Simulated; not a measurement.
We consider solid bromine, described by RPBE (plane waves, PAW).

Run with plane-wave cutoff 520 eV, 10×10×4 k mesh (along the axes of the cell as run), Fermi–Dirac smearing 0.01 eV, scalar-relativistic PAW data made under PBE.

Response to compression and expansion:

Shape and atoms are relaxed at each volume.

```csv
V (Å³/atom),P (GPa),direct gap at Γ (eV),c (Å),a (Å)
52.414,0.04,1.663,9.100,9.499
53.506,0.02,1.683,9.099,9.629
54.598,0.00,1.694,9.138,9.716
55.690,-0.02,1.703,9.183,9.797
56.782,-0.03,1.713,9.187,9.931
```

The gap at Γ widens as the cell expands. The uneven steps in c come largely from the relaxation: the crystal is so soft here that leftover stresses of about 0.01 GPa shift the cell's shape noticeably, so small bends in these curves carry no meaning.

Note: RPBE has no dispersion term, and the molecules drift far apart: the relaxed cell has 54.6 Å³/atom, against 32.6 Å³/atom in the starting cell, which is close to real solid bromine. The table therefore describes a hugely swollen crystal around a very shallow minimum, not bromine near its real density.

Spin–orbit coupling is not included.
